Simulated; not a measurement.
# A rate constant, worked out

An elementary step of SiHOF, closed shell (SiHOF ([OH][Si][F]) → SiHOF ([O][SiH][F]); H–O broken or loosened, H–Si formed or tightened). The start structure is the reactant molecule, and the electronic barrier above it is 2.758 eV by CCSD(T) at an estimated basis limit (MP2 extrapolated from triple and quadruple zeta, plus CCSD(T) − MP2 in triple zeta). Basis: def2-TZVPP and def2-QZVPP; cores frozen in the correlated methods. Extrapolation: Hartree–Fock as exp(−7.88 √X), correlation as X^−2.97. Harmonic wavenumbers at PBE0-D4/def2-TZVP, in cm⁻¹:

Start: 344, 476, 764, 867, 885, 3893.

Saddle: 1409i, 116, 311, 856, 1190, 2110.

Task: Work out the transition-state-theory rate constant at 700 K from these numbers alone (harmonic vibrations; rotation, path degeneracy and anharmonicity left out), and the Wigner tunnelling factor. Use 1 cm⁻¹ = 1.2398 × 10⁻⁴ eV and k_B = 8.617 × 10⁻⁵ eV/K.

Result: Zero-point energies, half the sums: start 7229/2 cm⁻¹ = 0.4481 eV; saddle, real modes only, 4583/2 cm⁻¹ = 0.2841 eV.
Barrier with zero-point energy: 2.758 + 0.2841 − 0.4481 = 2.5940 eV.
k_BT = 0.06032 eV, so the barrier is 43.00 k_BT.
Vibrational partition functions from the zero-point level, ln q = −Σ ln(1 − exp(−hν/k_BT)): start 1.746, saddle 2.593.
k = (k_BT/h) exp(ln q‡ − ln q) exp(−E0/k_BT), with log₁₀(k_BT/h in s⁻¹) = 13.16: log₁₀ k = 13.16 + (0.847 − 43.00)/2.3026 = -5.15, so k ≈ 7 × 10^(-6) s⁻¹.
Wigner factor: 1 + (hν‡/k_BT)²/24 = 1 + (2.90)²/24 = 1.35. A change of 1 kcal/mol (0.043 eV) in the barrier would change k by a factor of 2.1 at this temperature.

T1 diagnostic: at most 0.025. The restricted Hartree–Fock reference is unstable towards an unrestricted one at one or more of these structures.

Labels in which every atom is bracketed show which atoms are joined, not bond orders.

For scale, one of the runs: CCSD(T)/def2-TZVPP, 118 basis functions, launched by `dft run in.yaml --threads 2 --pin off --events-out ev --progress --plain --max-ram 4352MiB`. The run took about 12 s on 2 CPU threads of an AMD EPYC 7R43 (shared host).
